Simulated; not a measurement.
A geometry relaxed with PBE0-D3(BJ)/def2-TZVP, charge 1, multiplicity 3:

```xyz
3

N      0.0004    -0.1576     0.0000
H      1.0067     0.0815     0.0000
H     -1.0071     0.0761     0.0000
```

Q: Write the SMILES and the bond lengths and angles.

A: `[NH2+]`
Bonds (Å): N1–H2 1.034, N1–H3 1.034. Bond angles (°): H2–N1–H3 153.6.
